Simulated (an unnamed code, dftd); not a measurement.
Reaction: C3H4 (SMILES C1=CC1) → C3H4 (prop-1-yne, SMILES C#CC)
Each species at its own B3LYP-D3(BJ)/def2-TZVP minimum (unnamed code).

Property: isomerisation energy (enthalpy at 298 K, B3LYP-D3(BJ) rigid-rotor harmonic-oscillator terms), in kcal/mol. Radicals and triplets start from unrestricted determinants; spin-orbit coupling is neglected. Cores are frozen in correlated methods. Rows without X2C or -DK are non-relativistic. CBS(X,Y): correlation extrapolated as X^-3, Hartree-Fock from the larger set (Q,5: extrapolated as (X+1)exp(-9√X)). A bracket is a step between two methods taken in the basis named. Functionals run without relativity, which enters their misses. 'core' is core correlation in cc-pwCVTZ, 'X2C' scalar relativity in cc-pVTZ-DK, both at CCSD(T).

From measured enthalpies of formation at 298 K: -23.4 kcal/mol (Active Thermochemical Tables 1.112 (ions: stationary electron), as tabulated in the package chemicals). The calculations leave out spin-orbit terms.

| level | program | isomerisation energy (kcal/mol) | error against that value |
|---|---|---|---|
| HF/CBS(cc-pVQZ,cc-pV5Z) | unnamed code | -26.8 | -3.4 |
| PBE-D4/def2-TZVPD | unnamed code + dftd4 | -18.9 | 4.5 |
| PBE/def2-TZVPD | unnamed code | -19.0 | 4.4 |
| CAM-B3LYP-D4/def2-TZVPD | unnamed code + dftd4 | -22.8 | 0.6 |
| MP2/CBS(cc-pVTZ,cc-pVQZ) | unnamed code | -23.6 | -0.2 |
| CCSD(T)/cc-pVQZ | unnamed code | -23.3 | 0.1 |
| CCSD(T)/CBS(cc-pVTZ,cc-pVQZ) | unnamed code | -23.3 | 0.1 |
| CCSDT(Q)/cc-pVDZ | unnamed code | -22.7 | 0.7 |
| CCSD(T)/CBS(cc-pVQZ,cc-pV5Z) + [CCSDT(Q) - CCSD(T)]/cc-pVDZ + core + X2C | unnamed code | -23.3 | 0.1 |
